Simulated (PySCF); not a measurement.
# Checking a proposed structure

A compound C3H5F gives the data below (simulated from a calculation) and was assigned the structure `C=C(C)F`.

¹³C{¹H} NMR (computed): δ 71.1 (CH, d, J = 282.3 Hz), 6.8 (CH2, d, J = 8.5 Hz, 2C).

¹H NMR (500 MHz, computed): δ 4.59 (dtt, J = 70.1, 6.8, 2.6 Hz, 1H), 0.90 (m, 2H), 0.46 (m, 2H).

[PySCF: spin–spin couplings from B3LYP/pcJ-1; geometry: GFN2-xTB; shielding tensors at PBE0/pcSseg-1 (GIAO); fast rotation and ring inversion assumed for equivalent nuclei; relativity neglected; no solvent model; single conformer]

Scale: ¹H, ¹³C against TMS (reference shieldings calculated alike).

Problem. Compare with the shifts computed for the proposed structure, pairing carbons in order of shift.

Solution. Structure with atom numbers: `[CH2:1]=[C:2]([CH3:3])[F:4]`. Each H is labelled by its parent atom.

```tsv
atom	computed for proposal	given list	difference
C2	175.0	71.1	+103.9
C1	95.5	6.8	+88.7
C3	21.0	6.8	+14.2
```

The rms difference is 79.3 ppm and the largest +103.9 ppm at C2 (fully substituted alkene carbon). The proposal also would give 3 carbon signals, not 2. The carbon types in order of shift don't match either: C, CH2, CH3 for the proposal against CH, CH2, CH2 in the data. The proposal doesn't fit.

Problem. Which isomer fits?

Solution. SMILES C1C(F)C1.

- Carbon types of the structure: 1 × CH, 2 × CH2, which accounts for all hydrogens.
- δC 71.1, 6.8: three-membered-ring carbon.
- δH 4.59, 0.90, 0.46: hydrogen on a three-membered-ring carbon.

The shifts were computed for this structure.

Common functionals overestimate the size of one-bond C–F couplings by tens of Hz; these are unscaled. Splittings below 1 Hz are ignored in the labels, and close J values are merged. Couplings among chemically equivalent protons are left out too, so labels in AA′BB′ or AA′XX′ sets are apparent multiplicities. Unscaled 3J(H,H) at this level run about 10 % above measured values. Shifts are as computed. Against solution values, carbons near 30 ppm lie about +3 ppm off and those near 130 ppm about +5 ppm. Of 1211 compounds with measured shifts, 218 miss one by over three times the rms of a fit or turn the order of signals round; such compounds aren't used in these exercises.

Wall times with 9 atoms in the input: PBE0/pcSseg-1 NMR shielding (2 runs), 6.7 to 7.9 s each; B3LYP/pcJ-1 indirect spin-spin coupling, 18 s. They ran on one thread (processor not recorded). This isn't a like-for-like benchmark.
